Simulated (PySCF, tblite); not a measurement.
# C3H3NO: Lewis adducts, NMR shifts, part 2 of 3

tblite 0.8.0 and PySCF 2.14.0. Atoms count from 0. Earlier steps stand in the parts before.

### 11 Single point (C₃H₄NO−): wB97X-D3(BJ)/ma-def2-TZVP

Geometry: PBE0-D3(BJ)/ma-def2-SVP.

Job settings and geometry (Å):

```
{"job": {"kind": "sp", "xc": "wB97X", "basis": "ma-def2-TZVP", "d3": "d3bj", "grid": 2}, "charge": -1, "multiplicity": 1}
C      1.894099     0.693224     0.638416
C      0.920050     0.074580     0.242036
C     -0.264622    -0.776526    -0.159198
N     -1.216102     0.165985    -0.849929
O     -0.765169    -1.476245     0.829903
H      2.746747     1.231600     1.005847
H     -2.004292    -0.436305    -1.095466
H     -1.588567     0.751860    -0.097718
H      0.133482    -1.391217    -1.028778
```

Standard output:

```text
coarse grid: 7888 points
cycle   1  E = -246.6064602694  dE =  6.560e-01  |g| = 9.945e-01  |ddm| = 2.589e+00
cycle   2  E = -246.3536960103  dE =  2.528e-01  |g| = 1.538e+00  |ddm| = 2.011e+02
cycle   3  E = -246.8121547832  dE = -4.585e-01  |g| = 1.648e-01  |ddm| = 1.945e+02
cycle   4  E = -246.8174974999  dE = -5.343e-03  |g| = 6.538e-02  |ddm| = 1.612e+00
cycle   5  E = -246.8184593062  dE = -9.618e-04  |g| = 1.404e-02  |ddm| = 1.850e+00
cycle   6  E = -246.8185209986  dE = -6.169e-05  |g| = 5.518e-03  |ddm| = 5.983e-01
cycle   7  E = -246.8185326737  dE = -1.168e-05  |g| = 1.729e-03  |ddm| = 2.534e-01
cycle   8  E = -246.8185341691  dE = -1.495e-06  |g| = 9.591e-04  |ddm| = 6.676e-02
final grid: 77312 points
cycle   9  E = -246.8088380350  dE = -3.647e-05  |g| = 4.266e-03  |ddm| = 1.565e-01
cycle  10  E = -246.8088371463  dE =  8.886e-07  |g| = 4.955e-03  |ddm| = 1.816e-02
cycle  11  E = -246.8088412697  dE = -4.123e-06  |g| = 5.006e-04  |ddm| = 2.491e-02
cycle  12  E = -246.8088413402  dE = -7.055e-08  |g| = 1.809e-04  |ddm| = 4.112e-03
cycle  13  E = -246.8088413525  dE = -1.228e-08  |g| = 5.909e-05  |ddm| = 2.859e-03
cycle  14  E = -246.8088413547  dE = -2.237e-09  |g| = 3.502e-05  |ddm| = 1.501e-03
converged SCF energy = -246.8088413547
```

Run time: 6.6 s. Hardware: 1 thread of Arm Neoverse V1, shared host; peak memory 0.83 GiB.

### 12 Single point (C3H4NO−): wB97X-D3(BJ)/ma-def2-TZVP in dichloromethane

Geometry: PBE0-D3(BJ)/ma-def2-SVP.

The job, as its differences from that of step 11:

```diff
@@ -1,2 +1,2 @@
-{"job": {"kind": "sp", "xc": "wB97X", "basis": "ma-def2-TZVP", "d3": "d3bj", "grid": 2}, "charge": -1, "multiplicity": 1}
+{"job": {"kind": "sp", "xc": "wB97X", "basis": "ma-def2-TZVP", "d3": "d3bj", "grid": 2, "solvent": "dichloromethane"}, "charge": -1, "multiplicity": 1}
 C      1.894099     0.693224     0.638416
```

Standard output:

```text
final grid: 77312 points
cycle   1  E = -246.9047298480  dE = -3.339e-03  |g| = 5.724e-02  |ddm| = 2.478e+00
cycle   2  E = -246.9048385526  dE = -1.087e-04  |g| = 6.217e-02  |ddm| = 4.586e-01
cycle   3  E = -246.9056492704  dE = -8.107e-04  |g| = 6.965e-03  |ddm| = 1.583e-01
cycle   4  E = -246.9056799484  dE = -3.068e-05  |g| = 2.889e-03  |ddm| = 1.390e-01
cycle   5  E = -246.9056835905  dE = -3.642e-06  |g| = 9.502e-04  |ddm| = 3.558e-02
cycle   6  E = -246.9056839256  dE = -3.351e-07  |g| = 3.901e-04  |ddm| = 4.750e-03
cycle   7  E = -246.9056840115  dE = -8.587e-08  |g| = 1.425e-04  |ddm| = 2.849e-03
cycle   8  E = -246.9056840231  dE = -1.161e-08  |g| = 6.229e-05  |ddm| = 1.100e-03
cycle   9  E = -246.9056840253  dE = -2.229e-09  |g| = 1.515e-05  |ddm| = 3.313e-04
converged SCF energy = -246.9056840253
```

It took 6.5 s on 1 thread of Arm Neoverse V1, shared host; peak memory 0.89 GiB.

### 13 Single point (C₃H₃NO): wB97X-D3(BJ)/ma-def2-TZVP in dichloromethane

Geometry: PBE0-D3(BJ)/ma-def2-SVP.

Job settings and geometry (Å):

```
{"job": {"kind": "sp", "xc": "wB97X", "basis": "ma-def2-TZVP", "d3": "d3bj", "grid": 2, "solvent": "dichloromethane"}, "charge": 0, "multiplicity": 1}
C      2.029784     0.493319     0.121972
C      0.913134     0.029101     0.193906
C     -0.414510    -0.573521     0.313483
N     -1.392659     0.095668    -0.350001
O     -0.606087    -1.584673     0.956071
H      3.025656     0.895503     0.065161
H     -1.200381     0.932251    -0.882088
H     -2.335326    -0.270193    -0.310281
```

Standard output:

```text
final grid: 71944 points
cycle   1  E = -246.2240049778  dE = -1.690e-03  |g| = 4.131e-02  |ddm| = 5.789e-01
cycle   2  E = -246.2240325801  dE = -2.760e-05  |g| = 4.715e-02  |ddm| = 1.071e-01
cycle   3  E = -246.2244244076  dE = -3.918e-04  |g| = 5.583e-03  |ddm| = 4.645e-02
cycle   4  E = -246.2244415476  dE = -1.714e-05  |g| = 2.618e-03  |ddm| = 3.112e-02
cycle   5  E = -246.2244441290  dE = -2.581e-06  |g| = 1.179e-03  |ddm| = 6.517e-03
cycle   6  E = -246.2244446287  dE = -4.996e-07  |g| = 3.002e-04  |ddm| = 2.220e-03
cycle   7  E = -246.2244446932  dE = -6.453e-08  |g| = 8.106e-05  |ddm| = 1.721e-03
cycle   8  E = -246.2244446981  dE = -4.864e-09  |g| = 1.582e-05  |ddm| = 7.170e-04
converged SCF energy = -246.2244446981
```

Run time: 5.2 s. Hardware: 1 thread of Arm Neoverse V1, shared host; peak memory 0.83 GiB.

### 14 Geometry optimisation with GFN2-xTB

This step treats C4H6NO−, `C#C[C@](C)(N)[O-]`.

Job settings and geometry (Å):

```
{"job": {"kind": "relax", "xc": "GFN2-xTB", "basis": "xTB"}, "charge": -1, "multiplicity": 1}
C      2.046000     0.487200     0.116700
C      0.902400     0.037800     0.170900
C     -0.397100    -0.581100     0.316700
N     -1.395200     0.110300    -0.370600
O     -0.609300    -1.588500     0.967400
H      3.014700     0.893800     0.056400
H     -1.200000     0.938100    -0.893100
H     -2.323900    -0.261200    -0.305300
C     -0.093400    -1.431900    -0.923700
H      0.983900    -1.601400    -1.000500
H     -0.620200    -2.414500    -0.857900
H     -0.459900    -0.915500    -1.844000
```

Standard output:

```text
step      E/eV     max force
  0    -504.72502   10.725
  1    -506.50474    7.413
  2    -506.73729   11.035
  3    -507.75991    2.775
  4    -508.05354    2.224
  5    -508.21670    1.586
  6    -508.39241    0.835
  7    -508.43554    0.511
  8    -508.45913    0.393
  9    -508.47280    0.310
 10    -508.48178    0.189
 11    -508.48649    0.207
 12    -508.49087    0.178
 13    -508.49657    0.214
 14    -508.50355    0.262
 15    -508.51027    0.253
 16    -508.51671    0.194
 17    -508.52462    0.247
 18    -508.53664    0.346
 19    -508.55048    0.296
 20    -508.55934    0.273
 21    -508.56518    0.261
 22    -508.57189    0.451
 23    -508.57895    0.334
 24    -508.58753    0.244
 25    -508.59410    0.346
 26    -508.59878    0.278
 27    -508.60306    0.173
 28    -508.60625    0.118
 29    -508.60803    0.099
 30    -508.60954    0.197
 31    -508.61097    0.102
 32    -508.61262    0.098
 33    -508.61345    0.140
 34    -508.61450    0.137
 35    -508.61528    0.088
 36    -508.61625    0.091
 37    -508.61721    0.115
 38    -508.61814    0.153
 39    -508.61907    0.149
 40    -508.62033    0.117
 41    -508.62218    0.133
 42    -508.62470    0.187
 43    -508.62755    0.160
 44    -508.62980    0.153
 45    -508.62980    0.305
 46    -508.63393    0.165
 47    -508.63608    0.092
 48    -508.63850    0.113
 49    -508.63974    0.083
 50    -508.64044    0.078
 51    -508.64092    0.056
 52    -508.64144    0.051
 53    -508.64240    0.064
 54    -508.64310    0.070
 55    -508.64363    0.058
 56    -508.64396    0.051
 57    -508.64423    0.034
 58    -508.64444    0.041
 59    -508.64462    0.039
 60    -508.64480    0.033
 61    -508.64502    0.041
 62    -508.64526    0.037
 63    -508.64545    0.026
 64    -508.64552    0.020
 65    -508.64556    0.020
 66    -508.64563    0.023
 67    -508.64572    0.025
 68    -508.64582    0.023
 69    -508.64592    0.026
 70    -508.64604    0.025
 71    -508.64620    0.040
 72    -508.64641    0.047
 73    -508.64664    0.044
 74    -508.64682    0.042
 75    -508.64697    0.034
 76    -508.64710    0.030
 77    -508.64724    0.041
 78    -508.64740    0.049
 79    -508.64756    0.042
 80    -508.64770    0.027
 81    -508.64781    0.032
 82    -508.64788    0.057
 83    -508.64799    0.042
 84    -508.64813    0.030
 85    -508.64828    0.030
 86    -508.64841    0.044
 87    -508.64860    0.074
 88    -508.64891    0.107
 89    -508.64956    0.148
 90    -508.65071    0.157
 91    -508.65096    0.402
 92    -508.64895    0.528
 93    -508.65624    0.111
 94    -508.65800    0.352
 95    -508.66157    0.247
 96    -508.66916    0.597
 97    -508.68030    0.476
 98    -508.69459    0.823
 99    -508.66494    1.667
100    -508.68731    1.289
101    -508.70474    0.396
102    -508.71741    0.217
103    -508.71293    0.662
104    -508.72430    0.288
105    -508.72748    0.247
106    -508.73166    0.373
107    -508.73508    0.274
108    -508.73938    0.202
109    -508.74061    0.199
110    -508.74186    0.268
111    -508.74349    0.147
112    -508.74504    0.132
113    -508.74836    0.144
114    -508.75265    0.182
115    -508.76163    0.242
116    -508.76438    0.336
117    -508.76774    0.228
118    -508.77234    0.540
119    -508.77665    0.139
120    -508.77965    0.156
121    -508.78141    0.167
122    -508.78460    0.166
123    -508.78627    0.136
124    -508.78676    0.096
125    -508.78743    0.056
126    -508.78765    0.059
127    -508.78779    0.019
128    -508.78784    0.043
129    -508.78790    0.018
130    -508.78795    0.015
131    -508.78800    0.011
132    -508.78801    0.009
```

Along the way: (not every step is listed)

```
step  energy from step 0 (eV)  largest force (eV/Å)
   0                   0.0000               10.7246
   1                  -1.7797                7.4135
   2                  -2.0123               11.0348
   3                  -3.0349                2.7749
   4                  -3.3285                2.2235
   5                  -3.4917                1.5855
   6                  -3.6674                0.8353
   7                  -3.7105                0.5107
   8                  -3.7341                0.3935
  19                  -3.8255                0.2957
  30                  -3.8845                0.1975
  41                  -3.8972                0.1329
  52                  -3.9164                0.0513
  63                  -3.9204                0.0262
  74                  -3.9218                0.0419
  85                  -3.9233                0.0304
  96                  -3.9441                0.5971
 107                  -4.0101                0.2735
 118                  -4.0473                0.5403
 127                  -4.0628                0.0191
 128                  -4.0628                0.0434
 129                  -4.0629                0.0183
 130                  -4.0629                0.0150
 131                  -4.0630                0.0107
 132                  -4.0630                0.0093
```

Distances of close pairs at the start and the end, largest changes first:

```
  bond  before (Å)  after (Å)  change (Å)
 C2–N3       1.395      1.542      +0.147
 C2–O4       1.218      1.295      +0.077
 C1–C2       1.447      1.502      +0.056
 C2–C8       1.534      1.574      +0.040
 C0–C1       1.230      1.201      -0.029
C8–H11       1.117      1.089      -0.028
C8–H10       1.117      1.090      -0.027
 N3–H6       0.998      1.020      +0.022
```

The next job starts from the end point, and lists it.

### 15 Harmonic vibrations with GFN2-xTB

Job settings and geometry (Å):

```
{"job": {"kind": "ir", "xc": "GFN2-xTB", "basis": "xTB"}, "charge": -1, "multiplicity": 1}
C      1.946408     0.698416     0.454913
C      0.959683     0.108417     0.106074
C     -0.272636    -0.739726    -0.033424
N     -1.348777     0.268216    -0.484811
O     -0.551644    -1.386041     1.053425
H      2.821329     1.227204     0.717073
H     -2.211961    -0.271341    -0.547226
H     -1.484194     0.899520     0.304039
C     -0.040687    -1.622996    -1.315817
H      0.817531    -2.272442    -1.150534
H     -0.920715    -2.243066    -1.483642
H      0.133714    -0.993163    -2.187081
```

Standard output:

```text
mode    cm-1     km/mol
  1     123.9      0.80
  2     144.3      8.81
  3     176.7      1.10
  4     233.3     46.56
  5     340.3      1.02
  6     376.5     10.94
  7     426.9     21.17
  8     492.3     16.49
  9     521.3      1.83
 10     616.4      7.49
 11     630.2      8.24
 12     692.0     22.36
 13     780.7    158.82
 14     854.8     47.96
 15     978.7     43.54
 16    1011.7     62.49
 17    1063.9     43.94
 18    1164.7    144.88
 19    1286.7    510.33
 20    1336.3      1.20
 21    1489.3      2.58
 22    1502.4      2.38
 23    1586.2     13.86
 24    2218.0     25.13
 25    2987.4     90.37
 26    2992.6     98.31
 27    3005.8     68.50
 28    3284.2     71.43
 29    3330.4     44.08
 30    3351.0     50.91
ZPE 233.265  H(298)-E 255.250  G(298)-E 153.114 kJ/mol  S 342.57 J/(mol K)
```

Which atoms move in the most intense modes:

```csv
cm⁻¹,km/mol,atoms
781,158.8,"C2 40 %, N3 17 %, H9 10 %"
1012,62.5,"H11 26 %, H9 20 %, C8 17 %, C2 11 %"
1165,144.9,"C2 36 %, H6 24 %, H7 19 %"
1287,510.3,"C2 58 %, O4 34 %"
2987,90.4,H11 91 %
2993,98.3,H10 84 %
3006,68.5,H9 86 %
3284,71.4,"H5 86 %, C0 13 %"
```

### 16 Relaxing the molecule at PBE0-D3(BJ)/ma-def2-SVP

This step treats C4H6NO−, `C#C[C@](C)(N)[O-]`.

The job, as its differences from that of step 15:

```diff
@@ -1,2 +1,2 @@
-{"job": {"kind": "ir", "xc": "GFN2-xTB", "basis": "xTB"}, "charge": -1, "multiplicity": 1}
+{"job": {"xc": "PBE0", "basis": "ma-def2-SVP", "d3": "d3bj", "grid": 1, "kind": "geom"}, "charge": -1, "multiplicity": 1}
 C      1.946408     0.698416     0.454913
```

Standard output:

```text
step   0  E = -285.42082902  max force = 0.025757
step   1  E = -285.42420287  max force = 0.004067
step   2  E = -285.42430164  max force = 0.000898
step   3  E = -285.42431063  max force = 0.000811
step   4  E = -285.42432031  max force = 0.000177
optimisation converged
```

Run time: 29 s. Hardware: 1 thread of Arm Neoverse V1, shared host; peak memory 0.57 GiB.

Step by step:

```csv
step,energy from step 0 (eV),largest force component (eV/Å)
0,0.0000,1.3245
1,-0.0918,0.2091
2,-0.0945,0.0462
3,-0.0947,0.0417
4,-0.0950,0.0091
```

Distances of close pairs at the start and the end, largest changes first:

```
  bond  before (Å)  after (Å)  change (Å)
 C2–N3       1.542      1.513      -0.029
 C2–O4       1.295      1.315      +0.020
 C2–C8       1.574      1.556      -0.018
 C0–C1       1.201      1.220      +0.018
 C0–H5       1.055      1.073      +0.018
 C1–C2       1.502      1.518      +0.016
C8–H11       1.089      1.103      +0.014
C8–H10       1.090      1.103      +0.014
```

The next job starts from the end point, and lists it.

| at the end point | value |
| --- | --- |
| point group (found at 0.08 Å tolerance) | C1 |
| rotational constants (GHz, main isotopes) | 5.160, 2.836, 2.747 |

### 17 Harmonic vibrations (C₄H₆NO−): PBE0-D3(BJ)/ma-def2-SVP

Job settings and geometry (Å):

```
{"job": {"xc": "PBE0", "basis": "ma-def2-SVP", "d3": "d3bj", "grid": 2, "kind": "hessian"}, "charge": -1, "multiplicity": 1}
C      1.943724     0.781517     0.402141
C      0.934982     0.141414     0.156976
C     -0.283421    -0.741118    -0.048908
N     -1.381420     0.223643    -0.438471
O     -0.545182    -1.472597     1.012029
H      2.830087     1.334908     0.645467
H     -2.203794    -0.382186    -0.495791
H     -1.548723     0.764980     0.411837
C     -0.012762    -1.582612    -1.329343
H      0.810132    -2.282989    -1.124539
H     -0.920839    -2.173694    -1.537239
H      0.231383    -0.963571    -2.209111
```

Standard output:

```text
coarse grid: 10216 points
cycle   1  E = -285.1628196107  dE =  6.386e-01  |g| = 9.577e-01  |ddm| = 5.049e+00
cycle   2  E = -280.3952540982  dE =  4.768e+00  |g| = 3.053e+00  |ddm| = 1.656e+03
cycle   3  E = -285.2444527852  dE = -4.849e+00  |g| = 7.065e-01  |ddm| = 1.656e+03
cycle   4  E = -285.3532720103  dE = -1.088e-01  |g| = 3.234e-01  |ddm| = 1.746e+00
cycle   5  E = -285.3588806950  dE = -5.609e-03  |g| = 2.826e-01  |ddm| = 2.104e+00
cycle   6  E = -285.3786823062  dE = -1.980e-02  |g| = 6.188e-02  |ddm| = 4.635e-01
cycle   7  E = -285.3794294238  dE = -7.471e-04  |g| = 2.449e-02  |ddm| = 2.991e-01
cycle   8  E = -285.3795544201  dE = -1.250e-04  |g| = 4.506e-03  |ddm| = 6.391e-02
cycle   9  E = -285.3795589954  dE = -4.575e-06  |g| = 1.057e-03  |ddm| = 1.655e-02
final grid: 99264 points
cycle  10  E = -285.4242733574  dE = -1.455e-05  |g| = 1.138e-02  |ddm| = 1.540e-01
cycle  11  E = -285.4242065191  dE =  6.684e-05  |g| = 2.152e-02  |ddm| = 1.356e-01
cycle  12  E = -285.4242994693  dE = -9.295e-05  |g| = 1.830e-03  |ddm| = 1.193e-01
cycle  13  E = -285.4243002827  dE = -8.134e-07  |g| = 1.820e-04  |ddm| = 1.373e-02
cycle  14  E = -285.4243002894  dE = -6.643e-09  |g| = 9.069e-05  |ddm| = 1.347e-03
cycle  15  E = -285.4243002914  dE = -2.009e-09  |g| = 2.426e-05  |ddm| = 2.974e-04
cycle  16  E = -285.4243002915  dE = -1.256e-10  |g| = 1.155e-05  |ddm| = 1.774e-04
cycle  17  E = -285.4243002915  dE = -2.683e-11  |g| = 4.583e-06  |ddm| = 3.252e-05
converged SCF energy = -285.4243002915

mode    cm-1
  1     165.8
  2     194.5
  3     247.9
  4     269.2
  5     379.0
  6     420.7
  7     453.0
  8     555.1
  9     582.1
 10     590.7
 11     637.2
 12     678.3
 13     838.9
 14     889.3
 15     993.7
 16    1038.2
 17    1131.7
 18    1276.1
 19    1289.0
 20    1323.9
 21    1437.3
 22    1446.3
 23    1616.7
 24    2161.2
 25    3026.3
 26    3122.7
 27    3152.9
 28    3481.5
 29    3485.8
 30    3568.2
ZPE 241.964  H(298)-E 262.556  G(298)-E 163.600 kJ/mol  S 331.90 J/(mol K)
```

Wall time 4.6 min (1 thread of Arm Neoverse V1, shared host); peak memory 1.9 GiB.

Zero-point energy 241.96 kJ/mol (xTB gave 233.26).

### 18 Single point (C₄H₆NO−): wB97X-D3(BJ)/ma-def2-TZVP

Geometry: PBE0-D3(BJ)/ma-def2-SVP.

The job, as its differences from that of step 17:

```diff
@@ -1,2 +1,2 @@
-{"job": {"xc": "PBE0", "basis": "ma-def2-SVP", "d3": "d3bj", "grid": 2, "kind": "hessian"}, "charge": -1, "multiplicity": 1}
+{"job": {"kind": "sp", "xc": "wB97X", "basis": "ma-def2-TZVP", "d3": "d3bj", "grid": 2}, "charge": -1, "multiplicity": 1}
 C      1.943724     0.781517     0.402141
```

Standard output:

```text
coarse grid: 10216 points
cycle   1  E = -285.9590587275  dE =  7.887e-01  |g| = 1.011e+00  |ddm| = 3.155e+00
cycle   2  E = -285.6545357364  dE =  3.045e-01  |g| = 1.608e+00  |ddm| = 4.671e+02
cycle   3  E = -286.1701198381  dE = -5.156e-01  |g| = 1.962e-01  |ddm| = 4.569e+02
cycle   4  E = -286.1778442300  dE = -7.724e-03  |g| = 7.492e-02  |ddm| = 4.184e+00
cycle   5  E = -286.1791360955  dE = -1.292e-03  |g| = 1.853e-02  |ddm| = 3.677e+00
cycle   6  E = -286.1792368797  dE = -1.008e-04  |g| = 8.414e-03  |ddm| = 1.035e+00
cycle   7  E = -286.1792624186  dE = -2.554e-05  |g| = 2.697e-03  |ddm| = 5.235e-01
cycle   8  E = -286.1792659854  dE = -3.567e-06  |g| = 1.039e-03  |ddm| = 1.742e-01
final grid: 99264 points
cycle   9  E = -286.1665133650  dE = -4.820e-05  |g| = 4.617e-03  |ddm| = 1.704e-01
cycle  10  E = -286.1665127504  dE =  6.146e-07  |g| = 5.247e-03  |ddm| = 3.348e-02
cycle  11  E = -286.1665173742  dE = -4.624e-06  |g| = 6.080e-04  |ddm| = 1.796e-02
cycle  12  E = -286.1665174780  dE = -1.039e-07  |g| = 2.370e-04  |ddm| = 1.074e-02
cycle  13  E = -286.1665174995  dE = -2.145e-08  |g| = 6.902e-05  |ddm| = 6.067e-03
cycle  14  E = -286.1665175032  dE = -3.667e-09  |g| = 3.582e-05  |ddm| = 3.560e-03
converged SCF energy = -286.1665175032
```

Run time: 13 s. Hardware: 1 thread of Arm Neoverse V1, shared host; peak memory 0.99 GiB.

### 19 Single point (C₄H₆NO−): wB97X-D3(BJ)/ma-def2-TZVP in dichloromethane

Geometry: PBE0-D3(BJ)/ma-def2-SVP.

The job, as its differences from that of step 18:

```diff
@@ -1,2 +1,2 @@
-{"job": {"kind": "sp", "xc": "wB97X", "basis": "ma-def2-TZVP", "d3": "d3bj", "grid": 2}, "charge": -1, "multiplicity": 1}
+{"job": {"kind": "sp", "xc": "wB97X", "basis": "ma-def2-TZVP", "d3": "d3bj", "grid": 2, "solvent": "dichloromethane"}, "charge": -1, "multiplicity": 1}
 C      1.943724     0.781517     0.402141
```

Standard output:

```text
final grid: 99264 points
cycle   1  E = -286.2606809189  dE = -3.600e-03  |g| = 5.741e-02  |ddm| = 1.461e+00
cycle   2  E = -286.2607761665  dE = -9.525e-05  |g| = 6.337e-02  |ddm| = 3.772e-01
cycle   3  E = -286.2616193620  dE = -8.432e-04  |g| = 6.901e-03  |ddm| = 1.426e-01
cycle   4  E = -286.2616481439  dE = -2.878e-05  |g| = 2.847e-03  |ddm| = 8.796e-02
cycle   5  E = -286.2616518771  dE = -3.733e-06  |g| = 8.207e-04  |ddm| = 2.614e-02
cycle   6  E = -286.2616521353  dE = -2.582e-07  |g| = 3.493e-04  |ddm| = 5.926e-03
cycle   7  E = -286.2616521923  dE = -5.704e-08  |g| = 1.247e-04  |ddm| = 3.424e-03
cycle   8  E = -286.2616522009  dE = -8.526e-09  |g| = 6.207e-05  |ddm| = 1.201e-03
converged SCF energy = -286.2616522009
```

Wall time 12 s (1 thread of Arm Neoverse V1, shared host); peak memory 1.2 GiB.

### 20 Single point (CH₃−): wB97X-D3(BJ)/ma-def2-TZVP in dichloromethane

Geometry: PBE0-D3(BJ)/ma-def2-SVP.

Job settings and geometry (Å):

```
{"job": {"kind": "sp", "xc": "wB97X", "basis": "ma-def2-TZVP", "d3": "d3bj", "grid": 2, "solvent": "dichloromethane"}, "charge": -1, "multiplicity": 1}
C      0.132473    -0.101303     0.226832
H      0.872309    -0.010293    -0.598983
H     -0.683927    -0.781647    -0.101811
H     -0.300412     0.903247     0.428426
```

Standard output:

```text
final grid: 27328 points
cycle   1  E = -39.9758235783  dE = -4.278e-03  |g| = 4.648e-02  |ddm| = 3.141e-01
cycle   2  E = -39.9765086307  dE = -6.851e-04  |g| = 3.417e-02  |ddm| = 1.233e-01
cycle   3  E = -39.9768878694  dE = -3.792e-04  |g| = 7.286e-03  |ddm| = 3.562e-02
cycle   4  E = -39.9769640718  dE = -7.620e-05  |g| = 1.414e-03  |ddm| = 4.910e-02
cycle   5  E = -39.9769697057  dE = -5.634e-06  |g| = 5.692e-04  |ddm| = 8.139e-03
cycle   6  E = -39.9769706710  dE = -9.652e-07  |g| = 1.324e-04  |ddm| = 4.193e-03
cycle   7  E = -39.9769707165  dE = -4.557e-08  |g| = 4.849e-05  |ddm| = 9.123e-04
cycle   8  E = -39.9769707205  dE = -3.977e-09  |g| = 4.683e-06  |ddm| = 3.248e-04
converged SCF energy = -39.9769707205
```

It took 0.41 s on 1 thread of Arm Neoverse V1, shared host.

(Continued in part 3 of 3.)
